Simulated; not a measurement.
# BNH₃ (doublet): inputs that go wrong at a displaced geometry (v2)

3 inputs are run for BNH₃ (doublet) as typed; the log has to tell whether the result can be used and what must change.

The runs use an electronic-structure code, Gaussian basis; the settings change from run to run.

22 further runs of the same task are left out: 1 for a known fault of the program, 8 that didn't finish, 13 set aside as unsound or not needed.

**1. What is computed**

The geometry is a PBE0/def2-TZVP stationary point (not a proven minimum) with its atoms shifted at random (size 0.100 Å).

5 atoms, charge 0, spin multiplicity 2.

Atoms are counted from 1 here; the program's logs count them from 0.

Bond lengths: B1–N2 1.374 Å, B1–H3 1.184 Å, N2–H4 0.940 Å, N2–H5 1.150 Å. Angles: N2–B1–H3 124.6°, B1–N2–H4 123.4°, B1–N2–H5 121.8°, H4–N2–H5 111.0°.

**2. Input 1**

in.yaml

```yaml
crystal:
  periodic: [false, false, false]
  atoms:
    - {symbol: B, position_ang: [0.090245, -0.176681, 0.782730]}
    - {symbol: N, position_ang: [-0.074630, 0.078871, -0.557191]}
    - {symbol: H, position_ang: [0.001991, 0.636891, 1.638862]}
    - {symbol: H, position_ang: [0.085099, 0.919496, -0.947369]}
    - {symbol: H, position_ang: [-0.017959, -0.757346, -1.343998]}
basis:
  gaussian: {orbitals: 6-31G}
magnetization: {spin_polarized: false, initial_magnetization: 1}
correlation: {method: sc_nevpt2, electrons: valence, active_space: {window: {electrons: 3, orbitals: 3}, states: [{multiplicity: 2, weights: [0]}]}}
```

Launch:

```console
dft run in.yaml --threads 1 --pin off --events-out ev --progress --plain --max-ram 2393MiB
```

The log of the run:

```text
Error: set 0 asks for 1 states and needs as many positive weights; it has [0.0]
```

Wall time 0.03 s (1 thread of Arm Neoverse V1, shared host).

What is wrong: The run was refused. The list of states asked for (weights, spin or count) can't be met. To mend it, mend what the message names.

**3. Input 2**

in.yaml

```yaml
crystal:
  periodic: [false, false, false]
  atoms:
    - {symbol: B, position_ang: [0.090245, -0.176681, 0.782730]}
    - {symbol: N, position_ang: [-0.074630, 0.078871, -0.557191]}
    - {symbol: H, position_ang: [0.001991, 0.636891, 1.638862]}
    - {symbol: H, position_ang: [0.085099, 0.919496, -0.947369]}
    - {symbol: H, position_ang: [-0.017959, -0.757346, -1.343998]}
basis:
  gaussian: {orbitals: 6-31G}
correlation: {active_space: {window: {electrons: 3, orbitals: 3}}}
scf: {lower_state_search: off}
magnetization: {spin_polarized: true, initial_magnetization: 1}
```

The command is unchanged.

The log of the run:

```text
Error: invalid value for `correlation.active_space`: it starts from restricted Hartree–Fock orbitals; set hamiltonian.xc: hf without magnetization.spin_polarized
```

It took 0.03 s on 1 thread of Arm Neoverse V1, shared host.

Diagnosis: The run was refused. An active space is asked on unrestricted orbitals. Fix: drop spin_polarized: true.

**4. Input 3**

in.yaml

```yaml
crystal:
  periodic: [false, false, false]
  atoms:
    - {symbol: B, position_ang: [0.090245, -0.176681, 0.782730]}
    - {symbol: N, position_ang: [-0.074630, 0.078871, -0.557191]}
    - {symbol: H, position_ang: [0.001991, 0.636891, 1.638862]}
    - {symbol: H, position_ang: [0.085099, 0.919496, -0.947369]}
    - {symbol: H, position_ang: [-0.017959, -0.757346, -1.343998]}
basis:
  gaussian: {orbitals: cc-pVDZ}
magnetization: {spin_polarized: false, initial_magnetization: 1}
hamiltonian: {xc: pbe0}
correlation: {method: fic_mrcisd_q, electrons: outside_noble_gas, active_space: {window: {electrons: 3, orbitals: 3}}}
```

The command is unchanged.

The log of the run:

```text
Error: invalid value for `correlation.active_space`: it starts from restricted Hartree–Fock orbitals; set hamiltonian.xc: hf without magnetization.spin_polarized
```

It took 0.03 s on 1 thread of Arm Neoverse V1, shared host.

Diagnosis: The run was refused. An active space is asked on a functional's orbitals. Cure: start from Hartree-Fock.

**5. Summary**

| input | level | ended | cause | time |
| --- | --- | --- | --- | --- |
| 1 | NEVPT2(3,3)/6-31G | refused | the list of states asked for (weights, spin or count) can't be met | 0.03 s |
| 2 | CASSCF(3,3)/6-31G | refused | an active space is asked on unrestricted orbitals | 0.03 s |
| 3 | MRCISD+Q(3,3)/cc-pVDZ | refused | an active space is asked on a functional's orbitals | 0.03 s |

3 refused.
